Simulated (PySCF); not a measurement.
**Computed NMR parameters against published values**

Molfile (atoms numbered from 1):
```
C4H4O2
     RDKit          3D

 10  9  0  0  0  0  0  0  0  0999 V2000
    2.8765    0.3186   -0.0853 C   0  0  0  0  0  0  0  0  0  0  0  0
    1.6883    0.3823    0.0616 C   0  0  0  0  0  0  0  0  0  0  0  0
    0.2606    0.5275    0.2368 C   0  0  0  0  0  0  0  0  0  0  0  0
   -0.3012    1.5858    0.3158 O   0  0  0  0  0  0  0  0  0  0  0  0
   -0.3391   -0.6617    0.2976 O   0  0  0  0  0  0  0  0  0  0  0  0
   -1.7545   -0.6093    0.4677 C   0  0  0  0  0  0  0  0  0  0  0  0
    3.9320    0.2598   -0.2152 H   0  0  0  0  0  0  0  0  0  0  0  0
   -2.2196   -0.0832   -0.3667 H   0  0  0  0  0  0  0  0  0  0  0  0
   -2.0840   -1.6446    0.4996 H   0  0  0  0  0  0  0  0  0  0  0  0
   -2.0084   -0.0959    1.3958 H   0  0  0  0  0  0  0  0  0  0  0  0
  1  2  3  0
  2  3  1  0
  3  4  2  0
  3  5  1  0
  5  6  1  0
  1  7  1  0
  6  8  1  0
  6  9  1  0
  6 10  1  0
M  END
```

The experiment to reproduce: δ 13C C1 75.6; C2 74.8 ppm (measured; solution, not stated per compound (mostly CDCl3 or CCl4); Pretsch, Buehlmann, Badertscher, Structure Determination of Organic Compounds, 4th ed. (2009)).

Fast rotation and ring inversion assumed for equivalent nuclei, no solvent model, a single conformation, relativity neglected. Structure optimised with PBE0-D3(BJ)/def2-TZVP; GIAO B97-2/pcSseg-2 shieldings; PySCF 2.14.

(1) Set the calculated values beside the experiment.

(2) How far are the unscaled 13C shifts from the references?

Results:

(1) 
Reference values: measured (solution, not stated per compound (mostly CDCl3 or CCl4); Pretsch, Buehlmann, Badertscher, Structure Determination of Organic Compounds, 4th ed. (2009)).
```json
{"atoms": "C1", "quantity": "δ 13C", "reference": "75.6", "computed": "79.0", "computed, scaled": "74.2"}
{"atoms": "C2", "quantity": "δ 13C", "reference": "74.8", "computed": "79.3", "computed, scaled": "74.4"}
```

Computed shifts are σ(ref) − σ with the named reference compound (TMS for H and C) calculated as an isolated molecule at the same level. The measured values may be among those fitted. Empirical linear scaling, fitted to shifts measured mostly in CDCl3 for H and C (δ vs TMS): 13C: δ = 176.83 − 0.965σ (rms 2.0 ppm, 507 shifts, 2.1 ppm with the 1 outlier that the fit left out). Occasional misses reach two or three times the rms, and more in compound classes unlike the fitted ones.

(2) Mean signed difference +3.95 ppm, mean absolute 3.95 ppm over 2 comparisons; the largest is +4.5 ppm at C2 (alkyne carbon).

2 of the 10 published NMR values on file for this molecule are compared. The rest: values whose atom or origin is in doubt.

The B97-2/pcSseg-2 NMR shielding run behind this (10 atoms in its input) needed 49 s of wall time on one thread of Arm Neoverse N1, with a peak memory of 0.93 GiB. The host was shared with other jobs.
